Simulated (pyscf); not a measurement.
**Substitution at O: F–C(F)(O–SiH₃)–O–SiH₃ + H atom (H•) -> silanol (HO–SiH₃) + F–C•(F)–O–SiH₃**

Gas phase, doublet surface, charge 0. Bonds broken: O2–C3. Bonds formed: O2–H14. PySCF, gas phase, ωB97X-D3(BJ)/def2-SVP geometries.

Transition state (Å):

```xyz
14

Si     0.6219    -1.1611    -0.1668
O     -0.4554     0.0237    -0.8443
C     -2.0008     0.1990    -0.0641
F     -2.7228     0.7787    -1.0150
F     -2.5123    -0.9963     0.2036
O     -1.8652     0.9443     1.0239
Si    -0.6423     2.1237     1.1962
H      0.6987    -2.3605    -1.0399
H      1.9751    -0.5943     0.0760
H      0.0073    -1.5156     1.1398
H     -1.0813     2.9178     2.3676
H      0.6547     1.4563     1.4760
H     -0.5675     2.9574    -0.0281
H      0.3235     0.2436    -1.7790
```

One imaginary mode, 1734i cm⁻¹; descent along it reached the two sides named, in the forms told below.

```csv
bond,change,reactant side (Å),saddle,product side
O2–C3,breaks,1.360,1.740,2.9
O2–H14,forms,3.8,1.236,0.964
```

Electronic energies relative to the separated reactants (kcal/mol):

| level | barrier | reaction energy | reverse barrier |
|---|---|---|---|
| ωB97X-D3(BJ)/def2-TZVP | 39.8 | -7.7 | 47.5 |
| PBE/def2-TZVP | 25.3 | -12.2 | 37.5 |
| r²SCAN/def2-TZVP | 28.0 | -11.5 | 39.5 |
| B3LYP-D3(BJ)/def2-TZVP | 30.4 | -12.7 | 43.1 |
| PBE0-D3(BJ)/def2-TZVP | 33.8 | -8.5 | 42.4 |
| M06-2X/def2-TZVP | 38.4 | -6.5 | 44.9 |
| ωB97M-D3(BJ)/def2-TZVP | 37.6 | -8.0 | 45.6 |
| HF/def2-TZVP | 65.0 | -9.6 | 74.6 |

With ωB97M-D3(BJ)/def2-TZVP energies and thermal terms (ideal gas, 1 atm, RRHO with modes under 100 cm⁻¹ raised to 100, one conformer, R ln 2 for chiral ones without a mode under 150 cm⁻¹), in kcal/mol:

| T (K) | ΔH‡ | ΔG‡ | ΔH | ΔG |
|---|---|---|---|---|
| 298 | 37.1 | 44.2 | -4.8 | -10.8 |
| 600 | 36.8 | 51.5 | -6.0 | -16.5 |
| 900 | 36.6 | 58.9 | -7.3 | -21.4 |
| 1200 | 36.3 | 66.3 | -8.6 | -26.0 |

On the product side the descent ends in a complex, 4.4 kcal/mol under the separated species and 51.9 kcal/mol under the saddle at ωB97X-D3(BJ)/def2-TZVP. From the product side, O=C(F)–F + SiH₃• + HO–SiH₃ lies, by one bond made or cut, 23.2 kcal/mol under this saddle at ωB97M-D3(BJ). Abstraction by the radical was not located in this set and often lies lower. F–C(F)(O–SiH₃)–O–SiH₃ lies 35.2 kcal/mol over its isomer F–CH(F)–O–SiH₂–O–SiH₃ (electronic energy, ωB97M-D3(BJ)). One saddle was located; it need not be the lowest between these sides. The angle at the attacked O is 152°.
